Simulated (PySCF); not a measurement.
Gas-phase reaction: 2 CH3OCH3 → C4H8 (1-butene) + 2 H2O

Computed with PySCF and rigid-rotor harmonic-oscillator thermochemistry at 1 bar. The comparison is the NASA 1993 polynomial table, which mixes measured and estimated data. † marks an energy on the PBE0/def2-TZVP geometry and frequencies; other levels use their own. MP2 freezes the core. 6-31G* has spherical d functions here. All species are closed-shell singlets. B3LYP is the form with VWN-RPA correlation. MP2 isn't extrapolated to the basis-set limit.

| level | ΔH°(298 K), kJ |
|---|---|
| table | -116.0 |
| B3LYP/6-31G* | ? |
| HF/6-31G* | ? |
| HF/def2-TZVP† | -69.8 |
| MP2/def2-SVP† | ? |
| PBE/def2-TZVP† | -73.2 |
| PBE0/def2-TZVP | -72.0 |
| LDA/def2-TZVP† | -46.2 |
| ωB97M-V/def2-TZVP† | ? |
| ωB97X-V/def2-TZVP† | -61.2 |

Question: Complete the blanks.

Answer: 
- B3LYP/6-31G*, ΔH°(298 K), kJ: 19.8
- HF/6-31G*, ΔH°(298 K), kJ: -6.5
- MP2/def2-SVP†, ΔH°(298 K), kJ: -78.0
- ωB97M-V/def2-TZVP†, ΔH°(298 K), kJ: -80.3
